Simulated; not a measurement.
Two isomers of C3H6OS: A = `OC1CCS1`, B = `SC1COC1`.

Isolated molecules relaxed with PBE0-D4/def2-TZVP; ΔE leaves out vibrations. CCSD(T)/CBS adds triple-zeta CCSD(T) − MP2 to the extrapolated MP2 energy (def2 sets, frozen cores). DFT in def2-TZVPP. B3LYP here is the variant with VWN-RPA as its local correlation; programs differ in this. Each species was taken in one conformer, which may not be the lowest.

(1) Which isomer does CCSD(T)/CBS put lower? Give the gap. (Best estimate.)

(2) Give E(B) − E(A) in kcal/mol with B3LYP, CCSD(T)/def2-TZVPP, PBE0-D4, MP2/def2-TZVPP, ωB97M-V, PBE-D4, HF/def2-TZVPP. (Best estimate.)

Largest T1 diagnostic: 0.011.

Answers

(1) The calculation gave: A, by 16.8 kcal/mol.

(2) The program gave: B3LYP 15.1, CCSD(T)/def2-TZVPP 15.7, PBE0-D4 16.5, MP2/def2-TZVPP 17.3, ωB97M-V 15.8, PBE-D4 16.6, HF/def2-TZVPP 12.8. None reverses the order clearly.

In def2-TZVPP, CCSD(T) changes the Hartree–Fock value by +2.9 kcal/mol (the triples alone add +0.6 kcal/mol) and MP2 changes it by +4.5 kcal/mol.

Wall-clock times of runs on species here (11 atoms): PBE-D4/def2-TZVPP single point (2 runs), 2 to 2.4 s each; CCSD(T)/def2-TZVPP single point (2 runs), 1.8 to 2.5 min each. They ran on 4 threads of Arm Neoverse V1 or Arm Neoverse V2. The hosts were shared, so the times are rough. The program was a development build.
